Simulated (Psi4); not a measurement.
# C2H2FO+ (SMILES [O+]#CCF) at CEPA(0)/6-311G(d,p)

Aim: the energy change on altering one bond length of C2H2FO+ at CEPA(0)/6-311G**, from 2 runs. 

The results are computed with Psi4 1.11.

3 further runs of the same task are left out: 1 that didn't finish, 2 set aside as unsound or not needed.

**1. Starting point**

C2H2FO+ has 6 atoms, charge +1, and is taken as a singlet. As SMILES, `[O+]#CCF`. The shape is that of a GFN2-xTB optimisation.

Bond lengths: O1–C2 1.108 Å, C2–C3 1.418 Å, C3–F4 1.351 Å, C3–H5 1.115 Å, C3–H6 1.114 Å. Angles: O1–C2–C3 178.4°, C2–C3–F4 110.5°, C2–C3–H5 110.4°, C2–C3–H6 110.6°, F4–C3–H5 108.6°, F4–C3–H6 108.6°, H5–C3–H6 108.1°.

**2. The energy at CEPA(0)/6-311G(d,p)**

job.in

```
memory 1600 mb

molecule geom {
  1 1
  O     -1.265800    -1.593990     0.417170
  C     -0.611290    -0.722430     0.216160
  C      0.249990     0.369390    -0.063400
  F      1.209080     0.002270    -0.941840
  H      0.742170     0.725860     0.870880
  H     -0.324150     1.218910    -0.498970
  units angstrom
  symmetry c1
  no_reorient
  no_com
}

set scf_type pk
set freeze_core true

energy('cepa(0)/6-311G**')
```

Launch:

```console
$ psi4 -n 1 job.in job.out
```

job.out:

```text
Psi4 1.11 release

   => Loading Basis Set <=

    Name: 6-311G**
    Role: ORBITAL
    Keyword: BASIS

         ---------------------------------------------------------
                                   SCF
                              RHF Reference
                        1 Threads,   1525 MiB Core
         ---------------------------------------------------------

  ==> Geometry <==

    Molecular point group: c1
    Full point group: C1

    Geometry (in Angstrom), charge = 1, multiplicity = 1:

       Center              X                  Y                   Z               Mass
    ------------   -----------------  -----------------  -----------------  -----------------
         O           -1.265800000000    -1.593990000000     0.417170000000    15.994914619570
         C           -0.611290000000    -0.722430000000     0.216160000000    12.000000000000
         C            0.249990000000     0.369390000000    -0.063400000000    12.000000000000
         F            1.209080000000     0.002270000000    -0.941840000000    18.998403162730
         H            0.742170000000     0.725860000000     0.870880000000     1.007825032230
         H           -0.324150000000     1.218910000000    -0.498970000000     1.007825032230

  Running in c1 symmetry.

  Rotational constants: A =      0.67307  B =      0.15649  C =      0.13019 [cm^-1]
  Rotational constants: A =  20178.18783  B =   4691.56703  C =   3903.01171 [MHz]
  Nuclear repulsion =  108.357207028323501

  Charge       = 1
  Multiplicity = 1
  Electrons    = 30
  Nalpha       = 15
  Nbeta        = 15

  ==> Algorithm <==

  SCF Algorithm Type is PK.
  DIIS enabled.
  MOM disabled.
  Fractional occupation disabled.
  Guess Type is SAD.
  Energy threshold   = 1.00e-08
  Density threshold  = 1.00e-08
  Integral threshold = 1.00e-12

  ==> Primary Basis <==

  Basis Set: 6-311G**
    Blend: 6-311G**
    Number of shells: 40
    Number of basis functions: 84
    Number of Cartesian functions: 88
    Spherical Harmonics?: true
    Max angular momentum: 2

  ==> Integral Setup <==

  Using in-core PK algorithm.
   Calculation information:
      Number of atoms:                   6
      Number of AO shells:              40
      Number of primitives:             80
      Number of atomic orbitals:        88
      Number of basis functions:        84

      Integral cutoff                 1.00e-12
      Number of threads:                 1

  Performing in-core PK
  Using 12748470 doubles for integral storage.
  We computed 296958 shell quartets total.
  Whereas there are 336610 unique shell quartets.

  ==> DiskJK: Disk-Based J/K Matrices <==

    J tasked:                  Yes
    K tasked:                  Yes
    wK tasked:                  No
    Memory [MiB]:             1144
    Schwarz Cutoff:          1E-12

  Minimum eigenvalue in the overlap matrix is 2.2476490593E-03.
  Reciprocal condition number of the overlap matrix is 4.1691965529E-04.
    Using symmetric orthogonalization.

  ==> Pre-Iterations <==

  SCF Guess: Superposition of Atomic Densities via on-the-fly atomic UHF (no occupation information).

   -------------------------
    Irrep   Nso     Nmo
   -------------------------
     A         84      84
   -------------------------
    Total      84      84
   -------------------------

  ==> Iterations <==

                        Total Energy        Delta E     RMS |[F,P]|

   @RHF iter SAD:  -250.53883709835191   -2.50539e+02   0.00000e+00
   @RHF iter   1:  -250.82738579547996   -2.88549e-01   5.43947e-03 DIIS/ADIIS
   @RHF iter   2:  -250.88503088567882   -5.76451e-02   4.18670e-03 DIIS/ADIIS
   @RHF iter   3:  -250.92705576950590   -4.20249e-02   8.24361e-04 DIIS/ADIIS
   @RHF iter   4:  -250.92932921208822   -2.27344e-03   2.22896e-04 DIIS/ADIIS
   @RHF iter   5:  -250.92956302625393   -2.33814e-04   7.57959e-05 DIIS
   @RHF iter   6:  -250.92959175318583   -2.87269e-05   2.34172e-05 DIIS
   @RHF iter   7:  -250.92959567096383   -3.91778e-06   4.62843e-06 DIIS
   @RHF iter   8:  -250.92959587912512   -2.08161e-07   1.54620e-06 DIIS
   @RHF iter   9:  -250.92959591185692   -3.27318e-08   6.56253e-07 DIIS
   @RHF iter  10:  -250.92959592007983   -8.22291e-09   2.21893e-07 DIIS
   @RHF iter  11:  -250.92959592095579   -8.75957e-10   6.32837e-08 DIIS
   @RHF iter  12:  -250.92959592099942   -4.36273e-11   1.86126e-08 DIIS
   @RHF iter  13:  -250.92959592100217   -2.75691e-12   3.83169e-09 DIIS
  Energy and wave function converged.

  ==> Post-Iterations <==

    Orbital Energies [Eh]
    ---------------------

    Doubly Occupied:

       1A    -26.553055     2A    -21.005045     3A    -11.737236
       4A    -11.637776     5A     -1.876230     6A     -1.856678
       7A     -1.355306     8A     -1.101383     9A     -1.040778
      10A     -1.009878    11A     -0.993550    12A     -0.946742
      13A     -0.930640    14A     -0.860680    15A     -0.807518

    Virtual:

      16A     -0.186556    17A     -0.163334    18A     -0.068276
      19A      0.001774    20A      0.041240    21A      0.107456
      22A      0.145897    23A      0.291192    24A      0.293818
      25A      0.321789    26A      0.338597    27A      0.413933
      28A      0.431107    29A      0.486931    30A      0.543019
      31A      0.603856    32A      0.774302    33A      0.808343
      34A      0.813566    35A      0.941566    36A      0.963865
      37A      0.982855    38A      0.988476    39A      1.129636
      40A      1.143670    41A      1.191394    42A      1.234944
      43A      1.379946    44A      1.410720    45A      1.520946
      46A      1.530963    47A      1.646864    48A      1.671670
      49A      1.730604    50A      1.773830    51A      2.043360
      52A      2.052851    53A      2.143675    54A      2.369049
      55A      2.447992    56A      2.484692    57A      2.639566
      58A      2.653534    59A      2.702734    60A      2.757038
      61A      2.863062    62A      2.866298    63A      3.045609
      64A      3.226415    65A      3.476868    66A      3.539153
      67A      3.668113    68A      3.766255    69A      3.876412
      70A      4.015555    71A      4.016840    72A      4.328125
      73A      4.354792    74A      4.970063    75A      5.134001
      76A      5.140544    77A      5.787554    78A      6.530768
      79A      6.536750    80A      6.884202    81A     24.496202
      82A     25.136947    83A     51.348263    84A     68.473666

    Final Occupation by Irrep:
              A
    DOCC [    15 ]
    NA   [    15 ]
    NB   [    15 ]

  @RHF Final Energy:  -250.92959592100217

   => Energetics <=

    Nuclear Repulsion Energy =            108.3572070283235007
    One-Electron Energy =                -551.1486167588486751
    Two-Electron Energy =                 191.8618138095229995
    Total Energy =                       -250.9295959210021749

Computation Completed

Properties will be evaluated at   0.000000,   0.000000,   0.000000 [a0]

Properties computed using the SCF density matrix

 Multipole Moments:

 ------------------------------------------------------------------------------------
     Multipole            Electronic (a.u.)      Nuclear  (a.u.)        Total (a.u.)
 ------------------------------------------------------------------------------------

 L = 1.  Multiply by 2.5417464519 to convert [e a0] to [Debye]
 Dipole X            :          1.0399413           -1.8792570           -0.8393158
 Dipole Y            :         24.2968988          -24.3868401           -0.0899413
 Dipole Z            :          7.8963642           -7.2768251            0.6195391
 Magnitude           :                                                    1.0470764

 ------------------------------------------------------------------------------------

	total time  =          2 seconds =       0.03 minutes
 MINTS: Wrapper to libmints.

   Calculation information:
      Number of threads:                 1
      Number of atoms:                   6
      Number of AO shells:              40
      Number of SO shells:              40
      Number of primitives:             80
      Number of atomic orbitals:        88
      Number of basis functions:        84

      Number of irreps:                  1
      Integral cutoff                 1.00e-12
      Number of functions per irrep: [  84 ]

 OEINTS: Overlap, kinetic, potential, dipole, and quadrupole integrals
         stored in file 35.

      Computing two-electron integrals...done
      Computed 5644723 non-zero two-electron integrals.
        Stored in file 33.

        ==> Transform all two-electron integrals <==

	Presorting SO-basis two-electron integrals.
	Sorting File: SO Ints (nn|nn) nbuckets = 1
	Constructing frozen core operators
	Starting first half-transformation.
	Sorting half-transformed integrals.
	First half integral transformation complete.
	Starting second half-transformation.
	Two-electron integral transformation complete.

	total time  =          1 seconds =       0.02 minutes

        **********************************************************
        *                                                        *
        *                   CCSD Integral Sort                   *
        *                                                        *
        **********************************************************

        CC integral sort will use                    266.98 mb

        Number of (ab|cd) temporary files:                2
        Number of (ab|ci) temporary files:                3
        Starting temporary file number:                 270

        Initial sort........done.

        Sort (IJ|KL)........done.
        Sort (IJ|KA) 1/2....done.
        Sort (IJ|KA) 2/2....done.
        Sort (IA|JB)........done.
        Sort (IJ|AB)........done.
        Sort (IA|BC) 1/3....done.
        Sort (IA|BC) 2/3....done.
        Sort (IA|BC) 3/3....done.
        Sort (AB|CD) 1/2....done.
        Sort (AB|CD) 2/2....done.

	total time  =          1 seconds =       0.02 minutes

        *******************************************************
        *                                                     *
        *                       CEPA(0)                       *
        *        Coupled Electron Pair Approximation          *
        *                  (Linearized CCSD)                  *
        *                                                     *
        *                                                     *
        *******************************************************

  ==> Input parameters <==

        Freeze core orbitals?                 yes
        Use frozen natural orbitals?           no
        r_convergence:                  1.000e-07
        e_convergence:                  1.000e-06
        Number of DIIS vectors:                 8
        Number of frozen core orbitals:         4
        Number of active occupied orbitals:    11
        Number of active virtual orbitals:     69
        Number of frozen virtual orbitals:      0

  ==> Memory <==

        available memory =                           1525.88 mb
        minimum memory requirements for QCISD =        13.28 mb
        (T) algorithm:                                  9.55 mb (low-memory)
        memory requirements for QCISD(T) =              9.55 mb

  ==> Define tiling <==

        v(ab,cd) diagrams will be evaluated in   1 blocks.
        v(ab,ci) diagrams will be evaluated in   1 blocks over ov2.
        v(ab,ci) diagrams will be evaluated in   1 blocks over ov.

  Allocate cpu memory (    57.78 mb).....done.
  Initialize cpu memory..................done.

  Begin CEPA(0) iterations

   Iter  DIIS          Energy       d(Energy)          |d(T)|     time
      0   0 1   -0.6580215944   -0.6580215944    0.3633561981        0
      1   1 1   -0.6541937510    0.0038278434    0.0874964306        0
      2   2 1   -0.6829214886   -0.0287277376    0.0395011927        1
      3   3 1   -0.6873378574   -0.0044163688    0.0197743807        0
      4   4 1   -0.6891138902   -0.0017760329    0.0060540857        0
      5   5 1   -0.6893024250   -0.0001885347    0.0031354926        0
      6   6 1   -0.6893522679   -0.0000498429    0.0011685058        0
      7   7 1   -0.6893595413   -0.0000072734    0.0007524834        0
      8   8 1   -0.6893623309   -0.0000027897    0.0004872921        1
      9   8 2   -0.6893642073   -0.0000018763    0.0002594645        0
     10   8 3   -0.6893647238   -0.0000005166    0.0001062673        0
     11   8 4   -0.6893647957   -0.0000000719    0.0000466609        0
     12   8 5   -0.6893648087   -0.0000000130    0.0000191248        0
     13   8 6   -0.6893648105   -0.0000000019    0.0000097711        1
     14   8 7   -0.6893648111   -0.0000000005    0.0000054774        0
     15   8 8   -0.6893648112   -0.0000000002    0.0000031656        0
     16   8 1   -0.6893648113   -0.0000000001    0.0000017628        0
     17   8 2   -0.6893648113   -0.0000000000    0.0000008419        0
     18   8 3   -0.6893648113   -0.0000000000    0.0000004436        1
     19   8 4   -0.6893648113   -0.0000000000    0.0000002158        0
     20   8 5   -0.6893648113   -0.0000000000    0.0000001313        0
     21   8 6   -0.6893648113   -0.0000000000    0.0000000740        0

  CEPA(0) iterations converged!

  CEPA(0) variational energy:      -0.689364811298
  CEPA(0) transition energy:       -0.689364807811

        OS SCS-MP2 correlation energy:          -0.582209852809
        SS SCS-MP2 correlation energy:          -0.057615572369
        SCS-MP2 correlation energy:             -0.639825425177
      * SCS-MP2 total energy:                 -251.569421346180

        OS MP2 correlation energy:              -0.485174877341
        SS MP2 correlation energy:              -0.172846717107
        MP2 correlation energy:                 -0.658021594447
      * MP2 total energy:                     -251.587617515449

        OS CEPA(0) correlation energy:          -0.538290756507
        SS CEPA(0) correlation energy:          -0.151074051304
        CEPA(0) correlation energy:             -0.689364811298
      * CEPA(0) total energy:                 -251.618960732300

  Total time for CEPA(0) iterations:       2.84 s (user)
                                        1.24 s (system)
                                           4 s (total)

  Time per iteration:                   0.14 s (user)
                                        0.06 s (system)
                                        0.19 s (total)

	total time  =          4 seconds =       0.07 minutes

    Psi4 run time: 0:00:09.31
```

It took 11 s on 1 thread of Intel Xeon 6975P-C (Granite Rapids), shared host; peak memory 0.55 GiB.

(Continued in part 2 of 2.)
